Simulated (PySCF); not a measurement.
Isomers of C4H6. All species are isolated molecules in the gas phase. One relaxed conformer stands for each flexible species; it need not be the lowest. Strings in code marks are SMILES.

All values below come from PBE-D3(BJ)/def2-TZVP // B3LYP-D3(BJ)/def2-TZVP run with PySCF 2.14.0. Excitations are Tamm–Dancoff values on a coarser integration grid. The basis has no diffuse functions, so Rydberg states are missing or too high.

| species | LUMO (eV) | T1 excitation (TDA) (eV) | dipole moment (D) | S1 excitation (TDA) (eV) | HOMO (eV) | S1 oscillator strength |
|---|---|---|---|---|---|---|
| `CC1C=C1` | -0.95 | 4.20 | 0.35 | 5.87 | -6.08 | ___ |
| `CC#CC` | – | – | 0.00 | ___ | -5.92 | 0.000 |
| `C=CC=C` (C–C–C–C torsion 180°) | -1.82 | 3.23 | – | 6.24 | -5.84 | 0.947 |
| `C=C1CC1` | -0.87 | 4.43 | ___ | 6.32 | ___ | ___ |

Problem. What belongs in the gaps?

Solution. 
- `CC1C=C1`, S1 oscillator strength: 0.004
- `CC#CC`, S1 excitation (TDA) (eV): 6.58
- `C=C1CC1`, dipole moment (D): 0.46
- `C=C1CC1`, HOMO (eV): -6.29
- `C=C1CC1`, S1 oscillator strength: 0.000
